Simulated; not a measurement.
The first iterations of a band of BH3O + FH (7 atoms, charge 0, multiplicity 1).

The calculation used an electronic-structure code, RKS PBE-D4/def2-SVP.

| Item | Value |
| --- | --- |
| movable images | 7 |
| climbing image | yes |
| spring | 5.0 eV/Å² |
| optimiser | quadratic models (default) |
| start path | through a guess of the saddle point |
| force threshold | 0.03 eV/Å |
| iteration limit | 60 |
| end points | relaxed |

Initial state:

```xyz
7
Properties=species:S:1:pos:R:3
B -0.063 -0.270 0.087
O -0.036 -0.284 1.462
H -0.926 -0.397 1.845
H 1.015 -0.195 -0.462
H -1.121 -0.392 -0.503
F 0.089 2.306 0.834
H 0.256 1.555 1.383
```

Final state:

```xyz
7
Properties=species:S:1:pos:R:3
B -0.093 0.367 -0.079
O -0.044 -0.127 1.590
H -0.912 0.129 1.968
H 1.061 0.110 -0.409
H -1.011 -0.341 -0.481
F -0.390 1.714 0.036
H 0.603 0.470 2.023
```

| iteration | highest image above the first end (eV) | largest band force component (eV/Å) |
| --- | --- | --- |
| 1 | 1.543 | 6.501 |
| 2 | 0.656 | 2.103 |
| 3 | 0.544 | 2.028 |
| 4 | 0.408 | 1.131 |

Does the band converge within its limit, and where does its top end?

It converged. It ended after 12 iterations with the highest image 0.253 eV above the first end. A vibrational analysis at the climbing image gives one clearly imaginary mode, 625i cm⁻¹: a first-order saddle point. The orbitals stay closed-shell, which can raise the energy where a bond breaks towards radicals; this wasn't checked here.

Time of the run: 91 s on 1 thread of Arm Neoverse V2, on a shared host, peak memory 0.1 GiB.
